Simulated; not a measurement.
Born–Oppenheimer molecular dynamics of BH$_{3}$O (5 atoms, charge 0, multiplicity 1). It starts at the highest image of a converged band. Of that band: Neighbouring images differ by up to 1.5 eV, so the band resolves the path poorly. A vibrational analysis at the climbing image gives one clearly imaginary mode, 897i cm⁻¹: a first-order saddle point.

Level of theory: RKS PBE-D4/cc-pVDZ.

```
ensemble                      : NVE (velocity Verlet)
time step                     : 0.5 fs
steps asked                   : 200
starting velocities drawn for : 300 K
seed                          : 10245
```

First frame:

```xyz
5
Properties=species:S:1:pos:R:3
B 0.087 0.027 -0.501
O 0.684 -0.431 0.975
H 0.277 -0.044 1.798
H 1.396 0.164 0.476
H -1.146 0.002 -0.351
```

**Question.** What does the run give?

**Answer.** All steps were run.

```
steps done                                               : 200
time covered                                             : 100 fs
mean temperature over the second half                    : 320 K
spread of the potential energy over the second half      : 9.2 meV per atom
mean potential energy of the second half above the start : -1.5 meV per atom
```

The conserved energy stayed within 0.072 meV per atom of its start (net change 0.028 meV per atom), so the integration is sound. A run of 0.1 ps of so small a system gives no equilibrium averages. The orbitals stay closed-shell, which can raise the energy where a bond breaks towards radicals; this wasn't checked here.

**Question.** What happens to the structure?

**Answer.** Between its relaxed ends the band would form O2–H4 and break B1–H4. These pairs go: O2–H4 1.05 → 0.99 Å, B1–H4 1.64 → 2.26 Å. In the last frame they stand as after the step (other bonds may differ from the relaxed reactants and products). It ends as one piece, BH3O. Pairs count as bonded within 1.25 times the sum of covalent radii (0.12 Å more for H–H). The details hang on the random start.

**Question.** How do temperature and energy run in time?

**Answer.** 
```tsv
time (fs)	T (K)	potential energy less start (eV)	conserved less start (meV/atom)
0	300	0.000	0.00
5	260	0.016	0.02
10	285	0.006	0.05
15	437	-0.053	-0.01
20	398	-0.038	0.00
25	295	0.002	0.04
30	359	-0.023	0.00
35	380	-0.031	0.03
40	331	-0.012	0.06
45	356	-0.022	0.01
50	275	0.010	0.04
55	323	-0.009	0.04
60	418	-0.046	-0.01
65	385	-0.033	0.01
70	298	0.001	0.04
75	252	0.018	-0.01
80	104	0.076	0.02
85	180	0.047	0.04
90	400	-0.039	-0.02
95	449	-0.058	0.01
100	545	-0.095	0.03
```

Run time: 100 s on 1 thread of Arm Neoverse V2, on a shared host, peak memory 0.078 GiB.
